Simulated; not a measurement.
Input (CCSD(T)/6-31G):

Input:
```yaml
crystal:
  periodic: [false, false, false]
  atoms:
    - {symbol: C, position_ang: [0.00150420, 0.06782275, 0.35234476]}
    - {symbol: H, position_ang: [0.00420647, -0.06617570, 1.47074893]}
    - {symbol: C, position_ang: [0.00836434, 1.49076899, -0.15367575]}
    - {symbol: H, position_ang: [-0.87400686, 2.03508487, 0.22502747]}
    - {symbol: H, position_ang: [0.89948318, 2.02456257, 0.21948169]}
    - {symbol: C, position_ang: [1.24463462, -0.68990047, -0.13394913]}
    - {symbol: H, position_ang: [1.26512854, -0.68733128, -1.22899581]}
    - {symbol: H, position_ang: [2.15557123, -0.18983784, 0.21049222]}
    - {symbol: H, position_ang: [1.26778541, -1.72832745, 0.23041004]}
    - {symbol: C, position_ang: [-1.25354649, -0.67507850, -0.12613720]}
    - {symbol: H, position_ang: [-1.28085629, -0.67222569, -1.22103440]}
    - {symbol: H, position_ang: [-1.28673820, -1.71317120, 0.23839815]}
    - {symbol: H, position_ang: [-2.15631350, -0.16425497, 0.22397568]}
basis:
  gaussian:
    orbitals: 6-31G
total_charge: -1
magnetization: {spin_polarized: false}
correlation: {method: ccsd_t, electrons: outside_noble_gas}
```

Output:

```
Functional definition: HF
integrals: 0.03 GiB planned
796 factors; integrals over basis functions are off by at most 2.1e-4 eV
mean field: 0.15 GiB planned
mean field evaluation 1: about -4256.7260 eV, gradient 2.6e1 eV
mean field evaluation 2: about -4256.7221 eV, gradient 2.6e1 eV
mean field evaluation 4: about -4258.9560 eV, gradient 2.8e0 eV
mean field evaluation 8: about -4258.9842 eV, gradient 1.4e-2 eV
mean field evaluation 16: about -4258.9890 eV, gradient 3.7e-1 eV
mean field -4258.98420452 eV, -156.5147826731 hartree, gradient 1.9e-6 eV, S^2 0.000000; 1 other end points of the search recorded, 0 dependent functions left out
4 core orbitals not correlated
reference -4258.98420452 eV, -156.5147826731 hartree; 13, 13 occupied and 37, 37 virtual orbitals, 796 factors
second order -10.19052071 eV of doubles, -0.00000000 eV of singles
coupled cluster: 0.14 GiB planned
cycle   1  -11.09115547 eV  change   -9.0e-1 eV  update   7.8e-2
cycle   2  -11.50967701 eV  change   -4.2e-1 eV  update   2.7e-2
cycle   3  -11.57205709 eV  change   -6.2e-2 eV  update   1.1e-2
cycle   4  -11.57643569 eV  change   -4.4e-3 eV  update   4.3e-3
cycle   5  -11.57589067 eV  change    5.5e-4 eV  update   2.3e-3
cycle   6  -11.57540295 eV  change    4.9e-4 eV  update   9.9e-4
cycle   7  -11.57492870 eV  change    4.7e-4 eV  update   3.3e-4
cycle   8  -11.57490864 eV  change    2.0e-5 eV  update   1.3e-4
cycle   9  -11.57491913 eV  change   -1.0e-5 eV  update   4.5e-5
cycle  10  -11.57491825 eV  change    8.8e-7 eV  update   1.8e-5
perturbative correction -0.28330088 eV, -0.0104111155 hartree
Total energy: -4270.84242366 eV, -156.9505641886 hartree
```

It need not be the lowest isomer of its formula. Whether it binds its extra electron was not tested at this geometry.
